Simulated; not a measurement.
The gradient vanishes at this geometry of SiH3 (point group D3h).

```xyz
4

Si     0.0000     0.0000     0.0000
H      1.4939     0.0000     0.0000
H     -0.7469     1.2937     0.0000
H     -0.7469    -1.2937     0.0000
```
Charge 0, spin multiplicity 2.

Question: Minimum or saddle, according to PBE/cc-pVDZ, unrestricted?

Answer: First-order saddle, 629i cm⁻¹. Harmonic wavenumbers (cm⁻¹): 629i, 870, 870, 2185, 2242, 2242. The lowest imaginary mode moves mainly H2, H3, H4. Stepping along it and relaxing lowers the energy by 17.49 kJ/mol: the bonds are kept, in a shape that is pyramidal, angles summing to 334° (that point against this one: sorted bond angles differing by up to 9°), and the point group is then C3v (minimum). At the final point <S²> = 0.75.
